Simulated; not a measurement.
F2, triplet, at the geometry of the source list (a higher spin typed on purpose: for a closed-shell molecule this is an excited state), atoms displaced at random by about 0.08 Å a coordinate; PBE/STO-3G, gradient.

The input:
Input:
```yaml
crystal:
  periodic: [false, false, false]
  atoms:
    - {symbol: F, position_ang: [0.78001245, -0.01854382, -0.03395501]}
    - {symbol: F, position_ang: [-0.66145053, -0.02171829, -0.03398550]}
basis:
  gaussian:
    orbitals: STO-3G
hamiltonian:
  xc: pbe
magnetization: {spin_polarized: true, initial_magnetization: 2}
output: {forces: true}
```

Output, abridged:

```
Functional definition: PBE
140 factors; integrals over basis functions are off by at most 2.2e-6 eV
mean field evaluation 1: about -5343.4961 eV, gradient 1.0e0 eV
mean field evaluation 2: about -5343.5049 eV, gradient 1.2e-1 eV
mean field evaluation 4: about -5343.5094 eV, gradient 9.4e-5 eV
mean field evaluation 8: about -5343.5112 eV, gradient 8.2e-7 eV
mean field -5343.50943939 eV, -196.3703499367 hartree, gradient 8.2e-7 eV, S^2 2.000000; 1 other end points of the search recorded, 0 dependent functions left out
the calculation of the forces begins
reference -5343.50944258 eV, -196.3703500539 hartree; 10, 8 occupied and 0, 2 virtual orbitals, 140 factors
Total energy: -5343.50944258 eV, -196.3703500539 hartree
Atom 0 at     0.780012    -0.018544    -0.033955 Å, force    10.304983     0.022694     0.000218 eV/Å
Atom 1 at    -0.661451    -0.021718    -0.033986 Å, force   -10.304983    -0.022694    -0.000218 eV/Å
Dipole moment:    -0.000000     0.000000     0.000000 e Å
```
